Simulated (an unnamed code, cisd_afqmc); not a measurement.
Reaction: CH3O (SMILES C[O], doublet) → CH3O (SMILES O[CH2], doublet)
Each species at its own B3LYP-D3(BJ)/def2-TZVP minimum (unnamed code).

Quantity: isomerisation energy (enthalpy at 298 K, B3LYP-D3(BJ) rigid-rotor harmonic-oscillator terms), in kcal/mol. Radicals and triplets start from unrestricted determinants; spin-orbit coupling is neglected. Cores are frozen in correlated methods. Rows without X2C or -DK are non-relativistic. AFQMC/CISD: phaseless, guided by CISD from CCSD amplitudes; bars are statistical, one sigma. Outlying blocks are dropped, and bars are widened where a walk drifts. Over all cases where full CI ran beside it in this data, AFQMC minus full CI had a median of +0.1 mEh and passed +0.4 mEh in a tenth of the cases. CBS(X,Y): correlation extrapolated as X^-3, Hartree-Fock from the larger set. A bracket is a step between two methods taken in the basis named. Functionals run without relativity, which enters their misses. 'core' is core correlation in cc-pwCVTZ, 'X2C' scalar relativity in cc-pVTZ-DK, both at CCSD(T).

| level | program | isomerisation energy (kcal/mol) | difference against the last row |
|---|---|---|---|
| HF/cc-pVTZ | unnamed code | 2.9 | 11.8 |
| PBE/def2-TZVPD | unnamed code | -7.1 | 1.8 |
| CCSD(T)/aug-cc-pVDZ | unnamed code | -6.8 | 2.1 |
| CCSD(T)/cc-pVQZ | unnamed code | -8.3 | 0.6 |
| CCSDT(Q)/aug-cc-pVDZ | unnamed code | -6.8 | 2.1 |
| CCSDT(Q)/cc-pVDZ | unnamed code | -5.0 | 3.9 |
| AFQMC/CISD/aug-cc-pVDZ | cisd_afqmc | -7.2 ± 0.4 | 1.7 |
| AFQMC/CISD/cc-pVDZ | cisd_afqmc | -5.2 ± 0.2 | 3.7 |
| CCSD(T)/CBS(aug-cc-pVTZ,aug-cc-pVQZ) + [CCSDT(Q) - CCSD(T)]/aug-cc-pVDZ + core + X2C | unnamed code | -8.9 | 0.0 |
